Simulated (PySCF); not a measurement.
C₄H₆N₂.
SMILES: `CC1=NC=CN1`

All values: CAM-B3LYP/def2-SVPD (PySCF, non-relativistic), on one gas-phase PBE0-D3(BJ)/def2-SVP geometry that isn't relaxed in the solvent. The solvent is an IEF-PCM continuum (cavity from Bondi-type radii × 1.2), and excitations are vertical TDDFT with non-equilibrium linear response and a frozen core. Only the electrostatic response of the medium enters.

Gas-phase singlets (H = HOMO, L = LUMO):

| state | E (eV) | λ (nm) | f | leading configuration |
| --- | --- | --- | --- | --- |
| S1 | 5.944 | 209 | 0.006 | H→L 93% |
| S2 | 6.476 | 191 | 0.213 | H→L+1 94% |
| S3 | 6.775 | 183 | 0.002 | H-1→L+1 91% |
| S4 | 6.891 | 180 | 0.013 | H→L+2 73% |
| S5 | 7.120 | 174 | 0.011 | H→L+3 76% |

Problem. What are the lowest 5 singlets in chloroform (ε = 4.711)?

Solution. 
```json
{"state": "S1", "E (eV)": "6.248", "λ (nm)": "198", "f": "0.015", "leading configuration": "H→L 89%", "change by rank (eV)": "+0.304"}
{"state": "S2", "E (eV)": "6.423", "λ (nm)": "193", "f": "0.273", "leading configuration": "H→L+1 96%", "change by rank (eV)": "-0.053"}
{"state": "S3", "E (eV)": "7.062", "λ (nm)": "176", "f": "0.001", "leading configuration": "H-1→L+1 48%", "change by rank (eV)": "+0.287"}
{"state": "S4", "E (eV)": "7.095", "λ (nm)": "175", "f": "0.017", "leading configuration": "H-1→L+1 44%", "change by rank (eV)": "+0.204"}
{"state": "S5", "E (eV)": "7.119", "λ (nm)": "174", "f": "0.059", "leading configuration": "H→L+4 75%", "change by rank (eV)": "-0.001"}
```

Problem. How does the list change in water (ε = 78.36)?

Solution. 
```
state  E (eV)  λ (nm)      f  leading configuration  change by rank (eV)
   S1   6.329     196  0.018                H→L 89%               +0.385
   S2   6.463     192  0.257              H→L+1 95%               -0.013
   S3   7.129     174  0.064              H→L+4 76%               +0.354
   S4   7.162     173  0.008              H→L+2 76%               +0.271
   S5   7.234     171  0.009            H-1→L+1 84%               +0.114
```

Problem. How do the frontier levels move from gas to water?

Solution. 
| orbital | gas (eV) | solvent (eV) | change (eV) |
| --- | --- | --- | --- |
| LUMO+2 | 1.94 | 2.16 | +0.22 |
| LUMO+1 | 1.76 | 1.81 | +0.05 |
| LUMO | 1.16 | 1.56 | +0.40 |
| HOMO | -7.68 | -7.76 | -0.08 |
| HOMO-1 | -9.08 | -9.53 | -0.45 |
| HOMO-2 | -9.47 | -9.62 | -0.15 |
| HOMO-3 | -12.34 | -12.25 | +0.09 |

The HOMO–LUMO gap goes from 8.84 to 9.31 eV. Rows go by rank; for LUMO, LUMO+1 and LUMO+2 the atom shares or the degeneracy differ between the runs, so the row needn't follow one orbital.

Time and hardware: 3 timed runs behind this (TDDFT CAM-B3LYP/def2-SVPD; inputs of 12 atoms) took 23 to 30 s of wall time each, on one thread (processor not recorded).
